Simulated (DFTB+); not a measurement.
DFTB+ input (SCC-DFTB): The folder sk holds the Slater-Koster set scc that CP2K ships.

```
Geometry = xyzFormat {
10

O      0.00640950     0.00082813     1.39432741
C      0.00085310     0.00011022     0.18558322
C     -0.00523531     1.28535289    -0.61238490
C     -0.00038784    -1.28607943    -0.61087992
H      0.00270891     2.14131370     0.05812234
H     -0.00216275    -2.14124313     0.06068828
H     -0.88988472     1.32626971    -1.25304413
H      0.86529604     1.32407970    -1.27214134
H      0.87833452    -1.32776204    -1.25959603
H     -0.87694764    -1.32558514    -1.26255881
}
Driver = GeometryOptimization {
  Optimizer = Rational {}
  MaxSteps = 500
  OutputPrefix = "geo_end"
  Convergence { GradElem = 1e-5 }
}
Hamiltonian = DFTB {
  SCC = Yes
  SCCTolerance = 1e-8
  MaxSCCIterations = 300
  Charge = 0
  SlaterKosterFiles = Type2FileNames {
    Prefix = "sk/"
    Separator = ""
    Suffix = ".spl"
    LowerCaseTypeName = Yes
  }
  MaxAngularMomentum {
    C = "p"
    H = "s"
    O = "p"
  }
  Filling = Fermi { Temperature [K] = 0 }
}
ParserOptions { ParserVersion = 14 }
```

From the last part of the output:

```
   10       0.92412998

l-shell populations (up)
 Atom Sh.   l       Population
    1   1   0       1.74725554
    1   2   1       4.60084501
    2   1   0       1.13350556
    2   2   1       2.49707616
    3   1   0       1.26740513
    3   2   1       2.98057060
    4   1   0       1.26740513
    4   2   1       2.98057060
    5   1   0       0.91463656
    6   1   0       0.91463656
    7   1   0       0.92391657
    8   1   0       0.92413000
    9   1   0       0.92391659
   10   1   0       0.92412998

Orbital populations (up)
 Atom Sh.   l   m       Population  Label
    1   1   0   0       1.74725554  s
    1   2   1  -1       1.90217206  p_y
    1   2   1   0       1.41703829  p_z
    1   2   1   1       1.28163466  p_x
    2   1   0   0       1.13350556  s
    2   2   1  -1       0.89049172  p_y
    2   2   1   0       0.82479114  p_z
    2   2   1   1       0.78179329  p_x
    3   1   0   0       1.26740513  s
    3   2   1  -1       0.99684705  p_y
    3   2   1   0       0.99880611  p_z
    3   2   1   1       0.98491744  p_x
    4   1   0   0       1.26740513  s
    4   2   1  -1       0.99684563  p_y
    4   2   1   0       0.99880988  p_z
    4   2   1   1       0.98491509  p_x
    5   1   0   0       0.91463656  s
    6   1   0   0       0.91463656  s
    7   1   0   0       0.92391657  s
    8   1   0   0       0.92413000  s
    9   1   0   0       0.92391659  s
   10   1   0   0       0.92412998  s

Fermi level:                        -0.1276973544 H           -3.4748 eV
Band energy:                       -10.5221535763 H         -286.3224 eV
TS:                                  0.0000000000 H            0.0000 eV
Band free energy (E-TS):           -10.5221535763 H         -286.3224 eV
Extrapolated E(0K):                -10.5221535763 H         -286.3224 eV
Input / Output electrons (q):     24.0000000000     24.0000000000

Energy H0:                         -10.9839075464 H         -298.8873 eV
Energy SCC:                          0.0163050621 H            0.4437 eV
Total Electronic energy:           -10.9676024843 H         -298.4436 eV
Repulsive energy:                    0.2333519752 H            6.3498 eV
Total energy:                      -10.7342505092 H         -292.0938 eV
Extrapolated to 0:                 -10.7342505092 H         -292.0938 eV
Total Mermin free energy:          -10.7342505092 H         -292.0938 eV
Force related energy:              -10.7342505092 H         -292.0938 eV

Non-constrained calculation

SCC converged

Full geometry written in geo_end.{xyz|gen}

Dipole moment:   -0.00423156   -0.00054680   -0.92046955 au
Dipole moment:   -0.01075556   -0.00138982   -2.33960041 Debye

Geometry converged
```
